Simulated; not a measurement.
A run for the program: R-BLYP/def2-TZVPPD on CHN (SMILES C#N) with ghost functions. Files ending in .json are basis or fitting sets from the Basis Set Exchange.

Input:
```yaml
crystal:
  periodic: [false, false, false]
  atoms:
    - {symbol: C, position_ang: [0.17116442, -0.18985582, 3.42872352]}
    - {symbol: N, position_ang: [0.05719216, -0.08862177, 2.29809365]}
    - {symbol: H, position_ang: [0.27761362, -0.28439415, 4.48475215]}
basis:
  gaussian:
    orbitals: def2-TZVPPD.json
    ghost_atoms:
      - {symbol: B, position_ang: [-0.09690052, 0.04823511, 0.76958152]}
      - {symbol: H, position_ang: [0.66586511, 0.92707271, 0.45072728]}
      - {symbol: H, position_ang: [0.20388965, -1.03112788, 0.32200633]}
      - {symbol: H, position_ang: [-1.25567332, 0.33332979, 0.59124895]}
hamiltonian:
  xc: {name: BLYP}
scf: {lower_state_search: off}
```

It printed:

```
WARN dft: RAYON_NUM_THREADS=1 ignored (pool sized by the plan → 1); use --threads N
Functional definition: BLYP
these checks for a lower state are left out or cut short: stability, starts, cluster_reference, orbital_swaps, neighbouring_geometries, increment
integrals: 0.05 GiB planned
709 factors; their error is unknown
mean field: 0.58 GiB planned
mean field evaluation 1: about -2537.5068 eV, gradient 5.0e1 eV
mean field evaluation 2: about -2518.5374 eV, gradient 9.8e1 eV
mean field evaluation 4: about -2542.6855 eV, gradient 4.8e0 eV
mean field evaluation 8: about -2542.7355 eV, gradient 5.2e-2 eV
mean field evaluation 16: about -2542.7355 eV, gradient 1.0e-5 eV
mean field -2542.73550140 eV, -93.4438061484 hartree, gradient 2.7e-6 eV, S^2 0.000000; 0 other end points of the search recorded, 0 dependent functions left out
reference -2542.73577209 eV, -93.4438160962 hartree; 7, 7 occupied and 172, 172 virtual orbitals, 709 factors
Total energy: -2542.73577209 eV, -93.4438160962 hartree
Checks for a lower state left out: stability, starts, cluster_reference, orbital_swaps, neighbouring_geometries, increment
```

The run converged.

Cost: about 1.6 core-seconds (a rough figure).
